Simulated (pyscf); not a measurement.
H₃C–O–Ru(=O)(=O)(=O)–OH (SMILES C[O][Ru](=[O])(=[O])(=[O])[OH]) -> O=Ru(=O)(=O)=O (SMILES [O]=[Ru](=[O])(=[O])=[O]) + H₃C–OH (SMILES CO), an elimination (singlet surface; O–Ru, H–O broken, H–O formed). Structures and frequencies: ωB97X-D3(BJ)/def2-SVP in PySCF. Energies in eV from the reactant's lowest minimum found.

Small-basis levels: PySCF, no dispersion term, spherical d functions. 

Task: In single points B3LYP/6-31G*+LANL2DZ puts the saddle at 0.42 eV and the reaction energy at -0.61 eV. Should these be trusted to within a few kcal/mol? Compare with ωB97M-D3(BJ)/def2-TZVP.

Result: ωB97M-D3(BJ)/def2-TZVP gives ΔE‡ = 0.40 eV and ΔE = -0.92 eV. B3LYP/6-31G*+LANL2DZ lies 0.02 eV over it in the barrier and 0.31 eV over it in the reaction energy, so on this step it does not hold to within 0.13 eV. ωB97M-D3(BJ)/def2-TZVP has limits of its own. On the product side the descent ends in a complex (not fully relaxed), 0.26 eV under the separated species and 1.54 eV under the saddle at ωB97X-D3(BJ)/def2-TZVP. One saddle was located; it need not be the lowest between these sides. 2 of the closed-shell references are unstable towards spin polarisation; treat their single-reference values with care. In the def2 sets elements past Kr carry core potentials, without spin-orbit coupling.
